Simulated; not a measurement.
Breaking the C1–H2 bond in CH (multiplicity 2 held). Energies count from the point at 1.124 Å.


R- and RO- levels are restricted; in cc, def2 and unpolarised 6-31G sets they are followed outwards from rest. U- levels take the lowest unrestricted solution at each point, which mixes spins at long bonds. Curves can end on different states.

Cores are frozen in the correlated methods.

Programs: an electronic-structure code (Gaussian basis) for Hartree–Fock, density functionals and correlated methods. Each number belongs to the level named beside it.

### Question
One of these levels gives 236.1 kJ/mol for the energy at R = 4.494 Å. Which one is it?
(A) U-HF/cc-pVDZ
(B) RO-HF/cc-pVDZ
(C) U-MP2/cc-pVDZ

### Answer
A, U-HF/cc-pVDZ. The others give 807.7 (RO-HF/cc-pVDZ), 290.9 (U-MP2/cc-pVDZ)

Doubts at one or more of the structures used: a restricted determinant that unrestricted orbitals would lower (RO-HF/cc-pVDZ); a spin-contaminated determinant (U-HF/cc-pVDZ, U-MP2/cc-pVDZ).

The program is a first-principles code.
